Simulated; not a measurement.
# Errors in the atomisation enthalpy at 298 K

8 molecules with nitrogen; the atomisation enthalpy at 298 K in kJ/mol, computed less measured. Shapes, held fixed at every level: PBE0-D4/def2-TZVP. Flexible molecules stand in one conformer, not always the lowest. Thermal terms are harmonic and unscaled (PBE0-D4/def2-TZVP); the spin-orbit lowering of the free atoms is taken from their spectra. Programs: an electronic-structure code. Measured values: Active Thermochemical Tables, CRC Handbook of Chemistry and Physics, NIST-JANAF tables.

Levels: A = PBE-D4/def2-TZVPP; B = CCSD(T)/def2-TZVPP; C = CCSD(T)/CBS estimate.

| molecule | from tabulated heats | A | B | C |
| --- | --- | --- | --- | --- |
| N2 (nitrogen) | 945 | +62 | -50 | -8 |
| NOF (nitrosyl fluoride) | 867 | +162 | -38 | +14 |
| NH3 (ammonia) | 1172 | +13 | -39 | +3 |
| CH3N (methanimine) | 1755 | +55 | -56 | -3 |
| C2H7N (ethanamine) | 3480 | +64 | -89 | 0 |
| C4H7NO (2-methyloxazoline) | 5246 | +179 | -159 | -19 |
| C5H7N (2-methyl-1H-pyrrole) | 5509 | +204 | -163 | -19 |
| C4H9NO (isobutyramide) | 5834 | +165 | -161 | -11 |

Problem. Sum up the errors.

Solution. 
```csv
level,kind,mean error,mean absolute error,worst case
PBE-D4/def2-TZVPP,GGA,+113.0,113.0,C5H7N
CCSD(T)/def2-TZVPP,coupled cluster or CI,-94.4,94.4,C5H7N
CCSD(T)/CBS estimate,coupled cluster or CI,-5.4,9.6,C4H7NO
```

On this set CCSD(T)/CBS estimate has the smallest mean absolute error and PBE-D4/def2-TZVPP the largest. PBE-D4/def2-TZVPP is too high in 8 of 8; CCSD(T)/def2-TZVPP is too low in 8 of 8. The tabulated value of NOF is in doubt (older tables, estimates, or at odds with other calculations) and kept here. Over the 7 molecules whose values aren't doubted the mean absolute errors are A 106.0; B 102.4; C 9.0. For CCSD(T)/def2-TZVPP the error grows with the size of the molecule. Correlated wave functions converge slowly with the basis. The CBS estimate extrapolates MP2 from def2-TZVPP and def2-QZVPP and adds CCSD(T) − MP2 in the triple-zeta set, cores frozen. The set is small.

Run times: 24 of the runs behind this (inputs of 2 to 15 atoms) took 0.4 s to 5 min of wall time each (median 3.5 s), on 2 to 4 threads of various AMD EPYC, Arm Neoverse and Intel Xeon processors (where recorded), plus one NVIDIA H100 GPU for 3 of the runs. Some hosts and some GPUs were shared, so the times are rough. The program was a development build.
